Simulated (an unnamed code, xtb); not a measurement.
One start relaxed at several levels (xtb for GFN2-xTB, else the unnamed code in def2-TZVP; correlated levels with the program's default frozen cores; the unnamed code runs restricted): CHCl3, start shape: tetrahedral.

```xyz
5

C      0.0431     0.0914     0.0963
H      0.3682     0.7804     0.8215
Cl    -0.2241     0.9230    -1.4198
Cl    -1.4501    -0.6512     0.6253
Cl     1.2630    -1.1435    -0.1231
```
Charge 0, spin multiplicity 1.

MP2 started from a stationary point reached with PBE0-D3(BJ)/def2-TZVP. Bonds are judged by distance (1.2 times the sum of covalent radii, 1.32 for bridging hydrogen, 1.5 where pieces are held stiffly; atoms across a flat four-ring of two O, N, S or halogen bridges, and doubly bridged s-block atoms, are not joined).

```tsv
level	first stationary point	lowering from it (kcal/mol)	final structure	point group	C–Cl bonds (Å)	C–H bonds (Å)	lowest mode (cm⁻¹)	rough cost (core-s, shared machine)
GFN2-xTB	minimum	0.0	same bonds, tetrahedral	C3v	1.769	1.091	227	-
PBE0-D3(BJ)	minimum	0.0	same bonds, tetrahedral	C3v	1.759	1.085	261	70
MP2	minimum	0.0	same bonds, tetrahedral	C3v	___	1.085	___	100 (from a pre-relaxed start)
```

Problem. Estimate the withheld MP2 entries.

Solution. 
- MP2, C–Cl bonds (Å): 1.761
- MP2, lowest mode (cm⁻¹): 263
